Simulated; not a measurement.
Input file for the program: U-CAM-B3LYP/def2-TZVPP on SH, 2S+1 = 2, a spin state set in the input, which need not be the lowest, a point of a bond scan (R = 1.351 Å).

Input:
```yaml
crystal:
  periodic: [false, false, false]
  atoms:
    - {symbol: H, position_ang: [0.00000000, 0.00000000, 0.00000000]}
    - {symbol: S, position_ang: [0.00000000, 0.00000000, 1.35054500]}
basis:
  gaussian:
    orbitals: def2-TZVPP
    pivot_positions_ang: [[0.00000000, 0.00000000, 0.00000000], [0.00000000, 0.00000000, 1.35054500]]
hamiltonian:
  xc: {name: CAM-B3LYP}
magnetization: {spin_polarized: true, initial_magnetization: 1}
output: {forces: true, orbitals: {seedname: ./end}}
```

Output:

```
WARN dft: RAYON_NUM_THREADS=2 ignored (pool sized by the plan → 2); use --threads N
Functional definition: CAM-B3LYP
integrals: 0.01 GiB planned
355 factors; their error is unknown
integrals: 0.04 GiB planned
89 factors; integrals over basis functions are off by at most 9.7e-5 eV
mean field: 0.15 GiB planned
mean field evaluation 1: about -10850.7812 eV, gradient 5.5e0 eV
mean field evaluation 2: about -10850.9250 eV, gradient 3.0e0 eV
mean field evaluation 4: about -10850.9603 eV, gradient 1.3e-1 eV
mean field evaluation 8: about -10850.9668 eV, gradient 1.3e-2 eV
mean field evaluation 16: about -10850.9668 eV, gradient 7.6e-5 eV
mean field -10850.96682120 eV, -398.7656756297 hartree, gradient 7.6e-5 eV, S^2 0.754200; 0 other end points of the search recorded, 0 dependent functions left out
the calculation of the forces begins
reference -10850.96689467 eV, -398.7656783295 hartree; 9, 8 occupied and 47, 48 virtual orbitals, 355 factors
Total energy: -10850.96689467 eV, -398.7656783295 hartree
Atom 0 at     0.000000     0.000000     0.000000 Å, force     0.000000     0.000000     0.219434 eV/Å
Atom 1 at     0.000000     0.000000     1.350545 Å, force    -0.000000    -0.000000    -0.219434 eV/Å
Dipole moment:     0.000000    -0.000000    -0.180312 e Å
```

The calculation finished and met its thresholds.

Cost: very roughly 1.1 core-seconds.
